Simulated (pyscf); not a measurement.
PySCF, gas phase, ωB97X-D3(BJ)/def2-SVP geometries.

For H₃C–CH₂–O–Ti(OH)(OH)–OH -> HO–Ti(OH)(OH)–OH + H₂C=CH₂, an elimination (singlet surface; C–O, C–H broken, H–O formed), PBE/def2-TZVP gives ΔE‡ = 58.4 kcal/mol and ΔE = +18.8 kcal/mol (zero: the reactant's lowest minimum found). In which direction and how far do B3LYP-D3(BJ)/def2-TZVP, PBE0-D3(BJ)/def2-TZVP, ωB97M-D3(BJ)/def2-TZVP move these?

B3LYP-D3(BJ): ΔE‡ = 63.2 kcal/mol, ΔE = +19.0 kcal/mol; PBE0-D3(BJ): ΔE‡ = 65.9 kcal/mol, ΔE = +23.0 kcal/mol; ωB97M-D3(BJ): ΔE‡ = 65.7 kcal/mol, ΔE = +18.6 kcal/mol. PBE's barrier lies under all of them, by 4.8 to 7.5 kcal/mol. Its reaction energy (to separated products) nearly matches those of B3LYP-D3(BJ) and ωB97M-D3(BJ) and lies 4.2 kcal/mol under that of PBE0-D3(BJ). Low barriers are usual for a GGA, whose delocalisation error favours stretched bonds. On the product side the descent ends in a complex (not fully relaxed), 4.7 kcal/mol under the separated species and 51.0 kcal/mol under the saddle at ωB97X-D3(BJ)/def2-TZVP. At ωB97X-D3(BJ) the barrier from the zero used here is 68.6 kcal/mol. This is the saddle that the search found; another between the same sides may lie lower.
